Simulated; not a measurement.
Relaxation of CHCl3 (start shape: square pyramidal with the centre at the apex). Method: PBE0-D3(BJ)/def2-TZVP, restricted.

Input:
```yaml
crystal:
  periodic: [false, false, false]
  atoms:
    - { symbol: C, position_ang: [0.0, -0.1281, 0.5393] }
    - { symbol: Cl, position_ang: [1.6057, -0.1281, -0.2095] }
    - { symbol: Cl, position_ang: [0.0, 1.4776, -0.2095] }
    - { symbol: Cl, position_ang: [-1.6057, -0.1281, -0.2095] }
    - { symbol: H, position_ang: [0.0, -1.0933, 0.0892] }
basis:
  gaussian: { orbitals: def2-TZVP }
hamiltonian:
  xc: pbe0
  dispersion: d3bj
magnetization:
  spin_polarized: false
relax:
  f_tol: 0.004
  max_steps: 150
  escape_saddle: false
```

Output:

```
[...]
the calculation of the forces begins
reference -38599.66760774 eV, -1418.5116207900 hartree; 29, 29 occupied and 119, 119 virtual orbitals, 1028 factors
relax step   1: F+E_penalty+E_count = -38599.80082535 eV  Δ(F+E_penalty+E_count) = +0.000e0 eV  max|allowed force component| = 7.806e0 eV/Å  Δτ_max = 0.0000 Å  (35 SCF iters, accepted)
these checks for a lower state are left out or cut short: starts, cluster_reference, orbital_swaps, neighbouring_geometries, increment
integrals: 0.07 GiB planned
1028 factors; their error is unknown
mean field: 0.65 GiB planned
mean field -38602.70678575 eV, -1418.6233085220 hartree, gradient 6.5e-6 eV, S^2 0.000000; 0 other end points of the search recorded, 0 dependent functions left out
the calculation of the forces begins
reference -38602.70680985 eV, -1418.6233094076 hartree; 29, 29 occupied and 119, 119 virtual orbitals, 1028 factors
relax step   2: F+E_penalty+E_count = -38602.83759108 eV  Δ(F+E_penalty+E_count) = -3.037e0 eV  max|allowed force component| = 3.027e0 eV/Å  Δτ_max = 0.1986 Å  (40 SCF iters, accepted)
these checks for a lower state are left out or cut short: starts, cluster_reference, orbital_swaps, neighbouring_geometries, increment
integrals: 0.07 GiB planned
1028 factors; their error is unknown
mean field: 0.65 GiB planned
mean field evaluation 32: about -38604.5903 eV, gradient 1.0e-2 eV
mean field -38604.70268863 eV, -1418.6966566000 hartree, gradient 1.6e-5 eV, S^2 0.000000; 0 other end points of the search recorded, 0 dependent functions left out
the calculation of the forces begins
reference -38604.70271322 eV, -1418.6966575035 hartree; 29, 29 occupied and 119, 119 virtual orbitals, 1028 factors
relax step   3: F+E_penalty+E_count = -38604.83043333 eV  Δ(F+E_penalty+E_count) = -1.993e0 eV  max|allowed force component| = 3.554e0 eV/Å  Δτ_max = 0.1924 Å  (38 SCF iters, accepted)
these checks for a lower state are left out or cut short: starts, cluster_reference, orbital_swaps, neighbouring_geometries, increment
integrals: 0.07 GiB planned
1028 factors; their error is unknown
mean field: 0.64 GiB planned
mean field -38605.98782387 eV, -1418.7438844487 hartree, gradient 2.0e-5 eV, S^2 0.000000; 0 other end points of the search recorded, 0 dependent functions left out
the calculation of the forces begins
reference -38605.98784861 eV, -1418.7438853580 hartree; 29, 29 occupied and 119, 119 virtual orbitals, 1028 factors
relax step   4: F+E_penalty+E_count = -38606.11472048 eV  Δ(F+E_penalty+E_count) = -1.284e0 eV  max|allowed force component| = 3.790e0 eV/Å  Δτ_max = 0.1969 Å  (38 SCF iters, accepted)
these checks for a lower state are left out or cut short: starts, cluster_reference, orbital_swaps, neighbouring_geometries, increment
integrals: 0.07 GiB planned
1028 factors; their error is unknown
mean field: 0.64 GiB planned
mean field -38607.15861887 eV, -1418.7869103716 hartree, gradient 1.6e-5 eV, S^2 0.000000; 0 other end points of the search recorded, 0 dependent functions left out
the calculation of the forces begins
reference -38607.15864340 eV, -1418.7869112730 hartree; 29, 29 occupied and 119, 119 virtual orbitals, 1028 factors
relax step   5: F+E_penalty+E_count = -38607.28618807 eV  Δ(F+E_penalty+E_count) = -1.171e0 eV  max|allowed force component| = 3.837e0 eV/Å  Δτ_max = 0.1995 Å  (38 SCF iters, accepted)
these checks for a lower state are left out or cut short: starts, cluster_reference, orbital_swaps, neighbouring_geometries, increment
integrals: 0.07 GiB planned
1028 factors; their error is unknown
mean field: 0.64 GiB planned
mean field evaluation 64: about -38608.1948 eV, gradient 1.3e-5 eV
mean field -38608.19478708 eV, -1418.8249888507 hartree, gradient 1.3e-5 eV, S^2 0.000000; 0 other end points of the search recorded, 0 dependent functions left out
the calculation of the forces begins
reference -38608.19481126 eV, -1418.8249897395 hartree; 29, 29 occupied and 119, 119 virtual orbitals, 1028 factors
relax step   6: F+E_penalty+E_count = -38608.32393194 eV  Δ(F+E_penalty+E_count) = -1.038e0 eV  max|allowed force component| = 3.095e0 eV/Å  Δτ_max = 0.2000 Å  (37 SCF iters, accepted)
these checks for a lower state are left out or cut short: starts, cluster_reference, orbital_swaps, neighbouring_geometries, increment
integrals: 0.07 GiB planned
1028 factors; their error is unknown
mean field: 0.65 GiB planned
mean field -38608.81234209 eV, -1418.8476835790 hartree, gradient 1.1e-5 eV, S^2 0.000000; 0 other end points of the search recorded, 0 dependent functions left out
the calculation of the forces begins
reference -38608.81236634 eV, -1418.8476844699 hartree; 29, 29 occupied and 119, 119 virtual orbitals, 1028 factors
relax step   7: F+E_penalty+E_count = -38608.94277559 eV  Δ(F+E_penalty+E_count) = -6.188e-1 eV  max|allowed force component| = 1.500e0 eV/Å  Δτ_max = 0.2000 Å  (37 SCF iters, accepted)
these checks for a lower state are left out or cut short: starts, cluster_reference, orbital_swaps, neighbouring_geometries, increment
integrals: 0.07 GiB planned
1028 factors; their error is unknown
mean field: 0.65 GiB planned
mean field -38608.94642686 eV, -1418.8526111032 hartree, gradient 2.5e-5 eV, S^2 0.000000; 0 other end points of the search recorded, 0 dependent functions left out
the calculation of the forces begins
reference -38608.94645120 eV, -1418.8526119978 hartree; 29, 29 occupied and 119, 119 virtual orbitals, 1028 factors
relax step   8: F+E_penalty+E_count = -38609.07727132 eV  Δ(F+E_penalty+E_count) = -1.345e-1 eV  max|allowed force component| = 5.333e-1 eV/Å  Δτ_max = 0.1123 Å  (30 SCF iters, accepted)
these checks for a lower state are left out or cut short: starts, cluster_reference, orbital_swaps, neighbouring_geometries, increment
integrals: 0.07 GiB planned
1028 factors; their error is unknown
mean field: 0.65 GiB planned
mean field -38608.95822884 eV, -1418.8530448181 hartree, gradient 1.0e-5 eV, S^2 0.000000; 0 other end points of the search recorded, 0 dependent functions left out
the calculation of the forces begins
reference -38608.95825314 eV, -1418.8530457109 hartree; 29, 29 occupied and 119, 119 virtual orbitals, 1028 factors
relax step   9: F+E_penalty+E_count = -38609.08935132 eV  Δ(F+E_penalty+E_count) = -1.208e-2 eV  max|allowed force component| = 5.657e-2 eV/Å  Δτ_max = 0.0206 Å  (32 SCF iters, accepted)
these checks for a lower state are left out or cut short: starts, cluster_reference, orbital_swaps, neighbouring_geometries, increment
integrals: 0.07 GiB planned
1028 factors; their error is unknown
mean field: 0.65 GiB planned
mean field evaluation 96: about -38608.9583 eV, gradient 1.0e-5 eV
mean field -38608.95834776 eV, -1418.8530491885 hartree, gradient 1.0e-5 eV, S^2 0.000000; 0 other end points of the search recorded, 0 dependent functions left out
the calculation of the forces begins
reference -38608.95837204 eV, -1418.8530500805 hartree; 29, 29 occupied and 119, 119 virtual orbitals, 1028 factors
relax step  10: F+E_penalty+E_count = -38609.08955821 eV  Δ(F+E_penalty+E_count) = -2.069e-4 eV  max|allowed force component| = 1.696e-2 eV/Å  Δτ_max = 0.0030 Å  (32 SCF iters, accepted)
these checks for a lower state are left out or cut short: starts, cluster_reference, orbital_swaps, neighbouring_geometries, increment
integrals: 0.07 GiB planned
1028 factors; their error is unknown
mean field: 0.65 GiB planned
mean field -38608.95838155 eV, -1418.8530504302 hartree, gradient 1.0e-5 eV, S^2 0.000000; 0 other end points of the search recorded, 0 dependent functions left out
the calculation of the forces begins
reference -38608.95840583 eV, -1418.8530513225 hartree; 29, 29 occupied and 119, 119 virtual orbitals, 1028 factors
relax step  11: F+E_penalty+E_count = -38609.08957222 eV  Δ(F+E_penalty+E_count) = -1.401e-5 eV  max|allowed force component| = 3.916e-3 eV/Å  Δτ_max = 0.0009 Å  (33 SCF iters, accepted)
integrals: 0.07 GiB planned
1028 factors; their error is unknown
mean field: 0.65 GiB planned
mean field evaluation 128: about -38608.9584 eV, gradient 2.8e-5 eV
mean field -38608.95838155 eV, -1418.8530504302 hartree, gradient 1.0e-5 eV, S^2 0.000000; 1 other end points of the search recorded, 0 dependent functions left out
the calculation of the forces begins
reference -38608.95840583 eV, -1418.8530513225 hartree; 29, 29 occupied and 119, 119 virtual orbitals, 1028 factors
Total energy: -38609.08959650 eV, -1418.8578724904 hartree
Atom 0 at    -0.000000    -0.054732     0.088715 Å, force    -0.000000    -0.001812     0.003916 eV/Å
Atom 1 at     1.451194    -0.487112    -0.806573 Å, force    -0.001585     0.001293    -0.000483 eV/Å
Atom 2 at     0.000000     1.652602     0.512340 Å, force    -0.000000     0.000168    -0.002288 eV/Å
Atom 3 at    -1.451194    -0.487112    -0.806573 Å, force     0.001585     0.001293    -0.000483 eV/Å
Atom 4 at     0.000000    -0.623646     1.012091 Å, force     0.000000    -0.000941    -0.000663 eV/Å
Dipole moment:     0.000000    -0.118467     0.192171 e Å
```

Vibrations at the relaxed geometry, end of the output:

```
integrals: 0.07 GiB planned
1028 factors; their error is unknown
mean field: 0.65 GiB planned
mean field -38608.95831757 eV, -1418.8530480788 hartree, gradient 2.1e-6 eV, S^2 0.000000; 0 other end points of the search recorded, 0 dependent functions left out
the calculation of the forces begins
reference -38608.95834157 eV, -1418.8530489609 hartree; 29, 29 occupied and 119, 119 virtual orbitals, 1028 factors
Total energy: -38609.08958319 eV, -1418.8578720013 hartree
Atom 0 at     0.000000    -0.054732     0.088715 Å, force    -0.000000    -0.001649     0.003991 eV/Å
Atom 1 at     1.451194    -0.487111    -0.806573 Å, force    -0.001575     0.001234    -0.000531 eV/Å
Atom 2 at     0.000000     1.652602     0.512340 Å, force     0.000000     0.000141    -0.002268 eV/Å
Atom 3 at    -1.451194    -0.487111    -0.806573 Å, force     0.001575     0.001234    -0.000531 eV/Å
Atom 4 at     0.000000    -0.623646     1.012091 Å, force    -0.000000    -0.000960    -0.000662 eV/Å
Dipole moment:     0.000000    -0.118468     0.192174 e Å
Vibrations: 260.59 260.61 371.39 685.19 780.55 780.60 1237.03 1237.13 3178.44 cm⁻¹, zero-point energy 0.545005 eV
```

Outcome: the intended bonds are there, in a shape that is tetrahedral; minimum. Bonds are judged by distance (1.2 times the sum of covalent radii, 1.32 for bridging hydrogen, 1.5 where pieces are held stiffly; atoms across a flat four-ring of two O, N, S or halogen bridges, and doubly bridged s-block atoms, are not joined).
